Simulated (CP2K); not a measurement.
**C2F4 (tetrafluoroethylene): r2SCAN/6-31G(d) (spherical functions)**

What is the vertical singlet–triplet gap of C2F4 (tetrafluoroethylene) at r2SCAN/6-31G* (spherical functions)? 

Program for the calculation: CP2K 2026.2.

1 further run of the same task is left out (set aside as unsound or not needed).

## (1) The structure to begin with

C2F4: 6 atoms, total charge 0, spin state singlet. As SMILES, `FC(F)=C(F)F`. The coordinates come from a PBE0-D4/def2-TZVP relaxation.

Bond lengths: F1–C2 1.310 Å, C2–F3 1.310 Å, C2–C4 1.320 Å, C4–F5 1.310 Å, C4–F6 1.310 Å. Angles: F1–C2–F3 113.3°, F1–C2–C4 123.4°, F3–C2–C4 123.4°, C2–C4–F5 123.4°, C2–C4–F6 123.4°, F5–C4–F6 113.3°.

## (2) The energy at r2SCAN/6-31G(d) (spherical functions)

Contents of molecule.xyz:

```xyz
6

F      1.169200    -1.134500    -0.708000
C      0.202500    -0.640200     0.025700
F     -0.337500    -1.520600     0.832300
C     -0.188400     0.618800    -0.041100
F      0.351500     1.499300    -0.847600
F     -1.155200     1.113100     0.692600
```

Contents of molecule.inp:

```
&GLOBAL
 PROJECT molecule
 RUN_TYPE ENERGY
 PRINT_LEVEL MEDIUM
&END GLOBAL

&FORCE_EVAL
 METHOD QS
 &DFT
  BASIS_SET_FILE_NAME ./6_31gs.basis
  POTENTIAL_FILE_NAME POTENTIAL
  CHARGE 0
  MULTIPLICITY 1
  &QS
   METHOD GAPW
   EPS_DEFAULT 1.0E-10
  &END QS
  &MGRID
   CUTOFF 280
   REL_CUTOFF 50
   NGRIDS 4
  &END MGRID
  &POISSON
   PERIODIC NONE
   POISSON_SOLVER MULTIPOLE
  &END POISSON
  &SCF
   SCF_GUESS ATOMIC
   EPS_SCF 1.0E-07
   MAX_SCF 100
   ADDED_MOS 10
   &DIAGONALIZATION
    ALGORITHM STANDARD
   &END DIAGONALIZATION
   &MIXING
    METHOD BROYDEN_MIXING
    ALPHA 0.3
    NBUFFER 8
   &END MIXING
  &END SCF
  &XC
   &XC_FUNCTIONAL
    &MGGA_X_R2SCAN
    &END MGGA_X_R2SCAN
    &MGGA_C_R2SCAN
    &END MGGA_C_R2SCAN
   &END XC_FUNCTIONAL
  &END XC
  &PRINT
   &MOMENTS
    PERIODIC F
    REFERENCE COM
    MAX_MOMENT 1
   &END MOMENTS
   &MO ON
    ENERGIES T
    OCCUPATION_NUMBERS T
    NDIGITS 6
    &EACH
     QS_SCF 0
    &END EACH
    ADD_LAST NUMERIC
   &END MO
   &LOWDIN ON
   &END LOWDIN
   &HIRSHFELD OFF
   &END HIRSHFELD
  &END PRINT
 &END DFT
 &SUBSYS
  &CELL
   ABC [angstrom] 9.3 10 8.7
   PERIODIC NONE
  &END CELL
  &TOPOLOGY
   COORD_FILE_NAME molecule.xyz
   COORD_FILE_FORMAT XYZ
   &CENTER_COORDINATES
   &END CENTER_COORDINATES
  &END TOPOLOGY
  &KIND F
   BASIS_SET 6-31Gs
   POTENTIAL ALL
   LEBEDEV_GRID 194
   RADIAL_GRID 100
  &END KIND
  &KIND C
   BASIS_SET 6-31Gs
   POTENTIAL ALL
   LEBEDEV_GRID 194
   RADIAL_GRID 100
  &END KIND
 &END SUBSYS
&END FORCE_EVAL
```

Run with:

```console
$ OMP_NUM_THREADS=1 cp2k.psmp -i molecule.inp > molecule.out 2>&1
```

The program printed:

```text
CP2K| version string:                                       CP2K version 2026.2
[...]
 GLOBAL| Method name                                                        CP2K
[...]
 GLOBAL| Run type                                                         ENERGY
[...]
 DFT| Spin restricted Kohn-Sham (RKS) calculation                            RKS
 DFT| Multiplicity                                                             1
[...]
 DFT| Charge                                                                   0
[...]
 FUNCTIONAL| MGGA_X_R2SCAN:
[...]
 FUNCTIONAL| MGGA_C_R2SCAN:
[...]
 QS| Method:                                                                GAPW
[...]
 QS| Density cutoff [a.u.]:                                                140.0
[...]
 QS| Relative density cutoff [a.u.]:                                        25.0
[...]
                             - Atoms:                                          6
[...]
                             - Spherical basis functions:                     84
[...]
 Number of electrons:                                                         48
[...]
     1 NoMix/Diag. 0.30E+00    1.1     0.53155648      -476.4466512784 -4.76E+02
[...]
    63 Broy./Diag. 0.30E+00    1.3     0.00000010      -475.2951086056 -9.59E-08
  *** SCF run converged in    63 steps ***
[...]
  Overlap energy of the core charge distribution:               0.00000632377293
  Self energy of the core charge distribution:               -476.47905197729517
  Core Hamiltonian energy:                                    -33.23113366756920
  Hartree energy:                                              64.79759071196909
  Exchange-correlation energy:                                -17.92764598538618
[...]
                     Mulliken Population Analysis
 #  Atom  Element  Kind  Atomic population                           Net charge
       1     F        1          9.262281                             -0.262281
       2     C        2          5.475322                              0.524678
       3     F        1          9.262378                             -0.262378
       4     C        2          5.475332                              0.524668
       5     F        1          9.262350                             -0.262350
       6     F        1          9.262337                             -0.262337
 # Total charge                             48.000000                 -0.000000
[...]
  Dipole moment [Debye]
    X=  0.4257854E-03 Y= -0.2021805E-03 Z= -0.3151730E-03  Total=      0.0005670
 ENERGY| Total FORCE_EVAL ( QS ) energy [hartree]           -475.295108605621692
[...]
```

Wall time 82 s (1 thread of Arm Neoverse V1, shared host); peak memory 0.81 GiB.

## (3) The triplet

Contents of gas.inp:

```
&FORCE_EVAL
  METHOD QUICKSTEP
  &DFT
    BASIS_SET_FILE_NAME ./6_31gs.basis
    POTENTIAL_FILE_NAME POTENTIAL
    MULTIPLICITY 3
    UNRESTRICTED_KOHN_SHAM T
    &QS
      METHOD GAPW
      EPS_DEFAULT 1.0E-10
    &END
    &MGRID
      CUTOFF 280
      REL_CUTOFF 50
      NGRIDS 4
    &END
    &POISSON
      PERIODIC NONE
      POISSON_SOLVER MULTIPOLE
    &END
    # self-consistent field
    &SCF
      SCF_GUESS ATOMIC
      EPS_SCF 1.0E-06
      MAX_SCF 30
      &OT
        MINIMIZER DIIS
        PRECONDITIONER FULL_ALL
      &END
      &OUTER_SCF
        EPS_SCF 1.0E-06
        MAX_SCF 8
      &END
    &END
    &XC
      &XC_FUNCTIONAL
        &MGGA_X_R2SCAN
        &END
        &MGGA_C_R2SCAN
        &END
      &END
    &END
    &PRINT
      &MOMENTS
        PERIODIC F
        REFERENCE COM
        MAX_MOMENT 1
      &END
      &MO_CUBES
        NLUMO 1
        NHOMO -1
        WRITE_CUBE F
      &END
      &LOWDIN ON
      &END
      &HIRSHFELD OFF
      &END
    &END
  &END
  &SUBSYS
    # box in angstrom
    &CELL
      ABC 9.3 10 8.7
      PERIODIC NONE
    &END
    &COORD
      UNIT bohr
      F      2.2094678    -2.1438943    -1.3379261
      C      0.3826695    -1.2098027     0.0485660
      F     -0.6377826    -2.8735175     1.5728191
      C     -0.3560244     1.1693625    -0.0776677
      F      0.6642387     2.8332664    -1.6017319
      F     -2.1830116     2.1034541     1.3088243
    &END
    &TOPOLOGY
      &CENTER_COORDINATES
      &END
    &END
    &KIND F
      BASIS_SET 6-31Gs
      POTENTIAL ALL
      LEBEDEV_GRID 194
      RADIAL_GRID 100
    &END
    &KIND C
      BASIS_SET 6-31Gs
      POTENTIAL ALL
      LEBEDEV_GRID 194
      RADIAL_GRID 100
    &END
  &END
&END

&GLOBAL
  PROJECT gas
  RUN_TYPE ENERGY
  PRINT_LEVEL MEDIUM
&END
```

Run with:

```console
$ OMP_NUM_THREADS=1 cp2k.psmp -i gas.inp > gas.out 2>&1
```

The program printed:

```text
CP2K| version string:                                       CP2K version 2026.2
[...]
 GLOBAL| Method name                                                        CP2K
[...]
 GLOBAL| Run type                                                         ENERGY
[...]
 DFT| Spin unrestricted (spin-polarized) Kohn-Sham calculation               UKS
 DFT| Multiplicity                                                             3
[...]
 DFT| Charge                                                                   0
[...]
 FUNCTIONAL| MGGA_X_R2SCAN:
[...]
 FUNCTIONAL| MGGA_C_R2SCAN:
[...]
 QS| Method:                                                                GAPW
[...]
 QS| Density cutoff [a.u.]:                                                140.0
[...]
 QS| Relative density cutoff [a.u.]:                                        25.0
[...]
                             - Atoms:                                          6
[...]
                             - Spherical basis functions:                     84
[...]
 Number of electrons:                                                         25
[...]
     1 OT DIIS     0.15E+00    2.2     0.18478524      -453.2455073376 -4.53E+02
[...]
    14 OT DIIS     0.15E+00    2.3     0.00000068      -475.1255086472 -2.71E-09
  *** SCF run converged in    14 steps ***
[...]
  Overlap energy of the core charge distribution:               0.00000632377396
  Self energy of the core charge distribution:               -476.47905197729517
  Core Hamiltonian energy:                                    -32.83275847939522
  Hartree energy:                                              64.59232623755214
  Exchange-correlation energy:                                -17.99771499090445
[...]
                     Mulliken Population Analysis
 #  Atom  Element  Kind  Atomic population (alpha,beta) Net charge  Spin moment
       1     F        1         4.663169     4.591884    -0.255052     0.071285
       2     C        2         3.173642     2.316148     0.510210     0.857494
       3     F        1         4.663180     4.591958    -0.255138     0.071222
       4     C        2         3.173651     2.316152     0.510197     0.857499
       5     F        1         4.663169     4.591941    -0.255110     0.071227
       6     F        1         4.663189     4.591917    -0.255106     0.071272
 # Total charge and spin       25.000000    23.000000     0.000000     2.000000
[...]
  Dipole moment [Debye]
    X=  0.3743417E-03 Y= -0.1970100E-03 Z= -0.3397416E-03  Total=      0.0005426
[...]
 HOMO - LUMO gap [eV] :    6.356054
 ENERGY| Total FORCE_EVAL ( QS ) energy [hartree]           -475.125508647185029
[...]
```

Wall time 1.8 min (1 thread of Arm Neoverse V1, shared host); peak memory 0.66 GiB.

## (4) What came out

Level: r2SCAN/6-31G* (spherical functions).

| quantity | value |
| --- | --- |
| singlet: total energy | -475.29511 Eh |
| singlet: dipole moment | 0.00 D |
| singlet: HOMO energy | -5.87 eV |
| singlet: LUMO energy | 0.48 eV |
| singlet: HOMO–LUMO gap | 6.34 eV |
| triplet: total energy | -475.12551 Eh |
| triplet: dipole moment | 0.00 D |
| triplet: HOMO energy (highest over α and β) | -1.14 eV |
| triplet: ⟨S²⟩ | 2.009 |
| vertical energy of the triplet above the singlet | 4.615 eV |

What this shows: At this shape the triplet lies 4.62 eV (106 kcal/mol) above the singlet.
